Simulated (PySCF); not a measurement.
PySCF input (TPSSh/def2-TZVPD):

```python
from pyscf import gto, scf, dft

mol = gto.M(
    atom='''
    O    -0.00000000   -0.00000000   -0.10780208
    H     0.00000000    0.00000000    0.86241660
    ''',
    basis='def2-tzvpd',
    charge=-1,
    spin=0,
    verbose=4,
)

mf = dft.RKS(mol, xc='tpssh').density_fit(auxbasis='def2-universal-jkfit')
mf.grids.level = 3
mf.conv_tol = 1e-9
mf.max_cycle = 100
mf.max_memory = 1500
mf.kernel()
if not mf.converged:
    mf = mf.newton()
    mf.kernel(mf.make_rdm1())
mf.analyze()
```

End of the output:

```
Extra cycle  E= -75.8265460217264  delta_E= 2.38e-11  |g|= 1.18e-05  |ddm|= 9.68e-06
converged SCF energy = -75.8265460217264
**** SCF Summaries ****
Total Energy =                         -75.826546021726415
Nuclear Repulsion Energy =               4.363364440025006
One-electron Energy =                 -116.265236828928550
Two-electron Energy =                   36.075326367177119
Two-electron Coulomb Energy =           45.187829309879817
DFT Exchange-Correlation Energy =       -9.112502942702696
HOMO-LUMO gap [eV] =                     4.007066821361759
**** MO energy ****
MO #1   energy= -18.7019995053634  occ= 2
MO #2   energy= -0.575233320341894 occ= 2
MO #3   energy= -0.0786796593900974 occ= 2
MO #4   energy= 0.0592827318741794 occ= 2
MO #5   energy= 0.0592827374278165 occ= 2
MO #6   energy= 0.206539728248373  occ= 0
MO #7   energy= 0.259724788371816  occ= 0
MO #8   energy= 0.259724808516416  occ= 0
MO #9   energy= 0.264495963315297  occ= 0
MO #10  energy= 0.381599226429241  occ= 0
MO #11  energy= 0.409657381099504  occ= 0
MO #12  energy= 0.409657390411365  occ= 0
MO #13  energy= 0.479817949439273  occ= 0
MO #14  energy= 0.61846803923096   occ= 0
MO #15  energy= 0.618468039860669  occ= 0
MO #16  energy= 0.666562313149569  occ= 0
MO #17  energy= 0.723628707240687  occ= 0
MO #18  energy= 0.723628718150411  occ= 0
MO #19  energy= 0.916179804318712  occ= 0
MO #20  energy= 0.916358128689396  occ= 0
MO #21  energy= 0.916358131867416  occ= 0
MO #22  energy= 0.93742367998907   occ= 0
MO #23  energy= 1.20419692105336   occ= 0
MO #24  energy= 1.85688280015637   occ= 0
MO #25  energy= 1.8568828042361    occ= 0
MO #26  energy= 2.03161687288714   occ= 0
MO #27  energy= 2.03342409467394   occ= 0
MO #28  energy= 2.03342415017835   occ= 0
MO #29  energy= 2.43571333711347   occ= 0
MO #30  energy= 2.43571333969549   occ= 0
MO #31  energy= 2.7521146601317    occ= 0
MO #32  energy= 3.03448066724424   occ= 0
MO #33  energy= 3.06619667023374   occ= 0
MO #34  energy= 3.0661966772611    occ= 0
MO #35  energy= 3.34877509648066   occ= 0
MO #36  energy= 4.15869565021361   occ= 0
MO #37  energy= 5.51419250649341   occ= 0
MO #38  energy= 5.51419257490925   occ= 0
MO #39  energy= 5.54977376209186   occ= 0
MO #40  energy= 5.54977376209241   occ= 0
MO #41  energy= 5.82210679596759   occ= 0
MO #42  energy= 5.82210681760174   occ= 0
MO #43  energy= 6.54432110886913   occ= 0
MO #44  energy= 6.72415085403479   occ= 0
MO #45  energy= 6.72415633425088   occ= 0
MO #46  energy= 6.8342591412272    occ= 0
MO #47  energy= 6.83425915973913   occ= 0
MO #48  energy= 7.38261094211948   occ= 0
MO #49  energy= 43.8748607086045   occ= 0
 ** Mulliken pop on meta-lowdin orthogonal AOs  **
 ** Mulliken pop  **
pop of  0 O 1s            1.99997
pop of  0 O 2s            1.81405
pop of  0 O 3s            0.01075
pop of  0 O 4s            0.00121
pop of  0 O 5s            0.00013
pop of  0 O 6s            0.00001
pop of  0 O 2px           1.91304
pop of  0 O 2py           1.91304
pop of  0 O 2pz           1.41817
pop of  0 O 3px           0.05003
pop of  0 O 3py           0.05003
pop of  0 O 3pz           0.00308
pop of  0 O 4px           0.00861
pop of  0 O 4py           0.00861
pop of  0 O 4pz           0.00091
pop of  0 O 5px           0.00089
pop of  0 O 5py           0.00089
pop of  0 O 5pz           0.00008
pop of  0 O 3dxy          0.00000
pop of  0 O 3dyz          0.00174
pop of  0 O 3dz^2         0.00480
pop of  0 O 3dxz          0.00174
pop of  0 O 3dx2-y2       0.00000
pop of  0 O 4dxy          0.00000
pop of  0 O 4dyz          0.00038
pop of  0 O 4dz^2         0.00042
pop of  0 O 4dxz          0.00038
pop of  0 O 4dx2-y2       0.00000
pop of  0 O 5dxy          0.00000
pop of  0 O 5dyz          0.00003
pop of  0 O 5dz^2         0.00022
pop of  0 O 5dxz          0.00003
pop of  0 O 5dx2-y2       0.00000
pop of  0 O 4f-3          0.00000
pop of  0 O 4f-2          0.00000
pop of  0 O 4f-1          0.00011
pop of  0 O 4f+0          0.00045
pop of  0 O 4f+1          0.00011
pop of  0 O 4f+2          0.00000
pop of  0 O 4f+3          0.00000
pop of  1 H 1s            0.72905
pop of  1 H 2s            0.00725
pop of  1 H 3s            0.00410
pop of  1 H 2px           0.01478
pop of  1 H 2py           0.01478
pop of  1 H 2pz           0.00189
pop of  1 H 3px           0.01038
pop of  1 H 3py           0.01038
pop of  1 H 3pz           0.00346
 ** Mulliken atomic charges  **
charge of    0O =     -1.20392
charge of    1H =      0.20392

WARN: System has nonzero charge -1; the dipole moment is origin-dependent.
Location of origin: [0. 0. 0.]

Dipole moment(X, Y, Z, Debye):  0.00000,  0.00000,  1.34712
```
